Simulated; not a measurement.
The input, for the program:

```yaml
crystal:
  periodic: [false, false, false]
  atoms:
    - {symbol: H, position_ang: [-2.648061, 0.047936, 0.000000]}
    - {symbol: H, position_ang: [-1.903061, 0.047936, 0.000000]}
    - {symbol: Si, position_ang: [0.143939, 0.047936, 0.000000]}
    - {symbol: H, position_ang: [0.540373, -1.431577, 0.000000]}
basis:
  gaussian: {orbitals: 6-31G}
magnetization: {spin_polarized: true, initial_magnetization: 1}
correlation: {method: ccsdt_q_b, electrons: outside_noble_gas, diis_vectors: 4}
output: {forces: true}
```

```sh
$ dft run in.yaml --threads 1 --pin off --events-out ev --progress --plain --max-ram 2393MiB
```

Output:

```
384 factors; integrals over basis functions are off by at most 1.1e-7 eV
mean field evaluation 1: about -7904.7063 eV, gradient 5.5e0 eV
mean field evaluation 2: about -7904.7055 eV, gradient 5.5e0 eV
mean field evaluation 4: about -7905.0978 eV, gradient 3.3e-1 eV
mean field evaluation 8: about -7905.1005 eV, gradient 5.4e-6 eV
mean field evaluation 16: about -7904.2896 eV, gradient 4.7e0 eV
mean field evaluation 32: about -7904.8348 eV, gradient 1.5e0 eV
mean field evaluation 64: about -7904.6631 eV, gradient 4.0e-4 eV
mean field evaluation 96: about -7902.5462 eV, gradient 2.0e-2 eV
mean field evaluation 128: about -7902.6282 eV, gradient 7.5e-1 eV
mean field evaluation 160: about -7901.8334 eV, gradient 2.3e0 eV
...
cycle  11  -1.96861050 eV  change    6.3e-5 eV  update   6.1e-5
cycle  12  -1.96859412 eV  change    1.6e-5 eV  update   3.3e-5
cycle  13  -1.96860243 eV  change   -8.3e-6 eV  update   1.6e-5
cycle  14  -1.96860700 eV  change   -4.6e-6 eV  update   7.3e-6
cycle  15  -1.96860698 eV  change    1.9e-8 eV  update   3.7e-6
cycle  16  -1.96860648 eV  change    5.0e-7 eV  update   2.0e-6
cycle  17  -1.96860576 eV  change    7.2e-7 eV  update   1.1e-6
cycle  18  -1.96860551 eV  change    2.4e-7 eV  update   5.9e-7
cycle  19  -1.96860544 eV  change    7.3e-8 eV  update   3.4e-7
cycle  20  -1.96860545 eV  change   -1.4e-8 eV  update   2.2e-7
perturbative correction -0.00083896 eV, -0.0000308313 hartree
the calculation of the forces begins
Total energy: -7907.06999410 eV, -290.5794626788 hartree
Atom 0 at    -2.648061     0.047936     0.000000 Å, force    -0.331278    -0.161893     0.000000 eV/Å
Atom 1 at    -1.903061     0.047936     0.000000 Å, force    -0.411097     0.046290    -0.000000 eV/Å
Atom 2 at     0.143939     0.047936     0.000000 Å, force     0.757163     0.961565    -0.000000 eV/Å
Atom 3 at     0.540373    -1.431577     0.000000 Å, force    -0.014788    -0.845963    -0.000000 eV/Å
Dipole moment:    -0.142040    -0.096109     0.000000 e Å
```

Forces (eV/Å):
```
H   -0.331 -0.162  0.000
H   -0.411  0.046  0.000
Si   0.757  0.962  0.000
H   -0.015 -0.846  0.000
```

Ran on 1 thread of Arm Neoverse V1, shared host: 7 s wall, 0.13 GiB peak host memory.
